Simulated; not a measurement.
input.yaml

```yaml
crystal:
  periodic: [false, false, false]
  atoms:
    - { symbol: "N", position_ang: [-0.33957, 1.2388, -0.4698] }
    - { symbol: C, position_ang: [0.48618, 0.46446, 0.48758] }
    - { symbol: C, position_ang: [0.69384, -0.84863, 0.59433] }
    - { symbol: O, position_ang: [-0.12549, -1.61618, -0.42847] }
    - { symbol: H, position_ang: [0.17539, 1.18169, -1.34747] }
    - { symbol: H, position_ang: [-0.32984, 2.22888, -0.20015] }
    - { symbol: H, position_ang: [1.00351, 1.13082, 1.18817] }
    - { symbol: H, position_ang: [0.13999, -2.52779, -0.28124] }
total_charge: -1
basis:
  gaussian: { orbitals: "6-31G*" }
hamiltonian:
  xc: pbe
  dispersion: d4
relax:
  f_tol: 0.015
  max_steps: 40
output:
  orbitals: {}
```

Command:

```bash
$ dft run input.yaml --threads 1 --pin off --max-ram 2048MiB --backend cpu --events-out ev --progress --plain --runs-dir out
```

Hardware: 1 thread of Arm Neoverse V2 (shared host).

Roughly how long does this run take, and how much memory?

24 s, with a peak of 0.13 GiB, for 14 ionic steps.
